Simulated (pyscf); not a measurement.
Optimised with ωB97X-D3(BJ)/def2-SVP in PySCF.

Task: H₂N–Os(=O)(=O)(=O)–OH (SMILES [NH2][Os](=[O])(=[O])(=[O])[OH]) → O=Os(=O)(=O)=O (SMILES [O]=[Os](=[O])(=[O])=[O]) + NH₃ (SMILES N)
Surface: singlet. Broken: N–Os, H–O. Formed: H–N. Give ΔE‡ and ΔE from ωB97X-D3(BJ)/def2-TZVP, relative to the reactant's lowest minimum found.

Result: ΔE‡ = 14.3 kcal/mol, ΔE = -15.8 kcal/mol. ωB97M-D3(BJ)/def2-TZVP gives 14.1 kcal/mol and -17.6 kcal/mol. Zero-point energy shifts the barrier by -1.9 kcal/mol. It is an elimination, with an imaginary mode of 977i cm⁻¹. On the reactant side the descent ends in a point of other shape or electronic state (no frequency run), 10.6 kcal/mol over the lowest minimum found and 3.7 kcal/mol under the saddle at ωB97X-D3(BJ)/def2-TZVP. On the product side the descent ends in a bound adduct, 10.6 kcal/mol under the separated species and 40.6 kcal/mol under the saddle at ωB97X-D3(BJ)/def2-TZVP. This is the saddle that the search found; another between the same sides may lie lower. Elements past Kr carry the def2 core potentials, without spin-orbit coupling.
